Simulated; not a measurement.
Basis-set extrapolation for C3H8FN (`CN(C)CF`) (PBE0-D4/def2-TZVP geometry, frozen core). Multiplicity 1, RHF reference.

|  | def2-TZVPP | def2-QZVPP |
| --- | --- | --- |
| HF | -272.245225 | -272.257962 |
| MP2 correlation | -0.987774 | -1.060073 |
| CCSD(T) correlation | -1.065341 | not run |

Energies in hartree. Use E(X) = E(∞) + A·exp(−7.88·√X) for Hartree–Fock and E(X) = E(∞) + B·X^(−2.97) for correlation, with X = 3 and 4, and add CCSD(T) minus MP2 of the smaller set to the MP2 limit.

Problem. What is the CCSD(T) energy at the basis-set limit?

Solution. HF limit: -272.257962 + (-0.012737) × 0.13774 = -272.25972. MP2 limit: -1.060073 + (-0.072299) × 0.74074 = -1.11363. Higher-order term: -1.065341 − (-0.987774) = -0.07757. Total: -273.45092 hartree, 3.82 eV below CCSD(T)/def2-TZVPP.

Wall times of runs on this molecule (13 atoms): PBE0-D4/def2-TZVPP single point, 2.2 s; CCSD(T)/def2-TZVPP single point, 3 min. They ran on 4 threads of Arm Neoverse V2. The hosts were shared with other jobs. The program was a development build.
